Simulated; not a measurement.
Structure relaxation of Al3Pt

All numbers below come from DFT PBE, scalar-relativistic, plane waves, PAW. Cutoff 420 eV, Γ-centred k mesh, Gaussian smearing, no spin polarisation in the final step.

Al3Pt was placed on the BiF3 (D0_3) structure type (Fm-3m, No. 225), with Pt in place of Bi, Al in place of F, at a guessed volume.

```xyz
4
Lattice="0.0000 3.2044 3.2044 3.2044 0.0000 3.2044 3.2044 3.2044 0.0000" Properties=species:S:1:pos:R:3 pbc="T T T"
Al    3.2044    3.2044    3.2044
Al    1.6022    1.6022    1.6022
Al    4.8066    4.8066    4.8066
Pt    0.0000    0.0000    0.0000
```

Cell and atoms relax at zero pressure; the relaxation can't lower the symmetry of the start. After a coarse first stage the cell is made exact in the group found at 0.06 Å.

Formation energies are uncorrected and refer to the elements' standard structures at the same level.

Task: Which crystal results?

Result: It keeps Fm-3m (No. 225). The result has the BiF3 (D0_3) structure. Conventional cell: a = 6.289 Å. Around Al on Wyckoff site b (1 atom of the primitive cell) lie 8 Al at 2.72 Å and 6 Pt at 3.14 Å; Al on Wyckoff site c (2 atoms of the primitive cell) is coordinated by 4 Al at 2.72 Å, 4 Pt at 2.72 Å and 6 Al at 3.14 Å; Pt has 8 Al at 2.72 Å and 6 Al at 3.14 Å.

```xyz
4
Lattice="0.0000 3.1443 3.1443 3.1443 0.0000 3.1443 3.1443 3.1443 0.0000" Properties=species:S:1:pos:R:3 pbc="T T T"
Al    3.1443    3.1443    3.1443
Al    1.5722    1.5722    1.5722
Al    4.7165    4.7165    4.7165
Pt    0.0000    0.0000    0.0000
```

Task: What are its volume, energy, density and gap?

Result: The volume per atom is 15.54 Å³, the density is 7.37 g/cm³ and the energy over the elements is -0.33 eV/atom. The gap on the 12×12×12 mesh is 0 eV (a metal).

The final run used a 12×12×12 mesh on its 4-atom cell and 0.10 eV smearing. The k mesh leaves about 4 meV/atom of noise in metals. Spin–orbit coupling is left out. A structure relaxed within its symmetry needn't be a true minimum.

Cost: 3 runs of about 0.39 core-minutes in all, on Arm Neoverse V1 (shared hosts).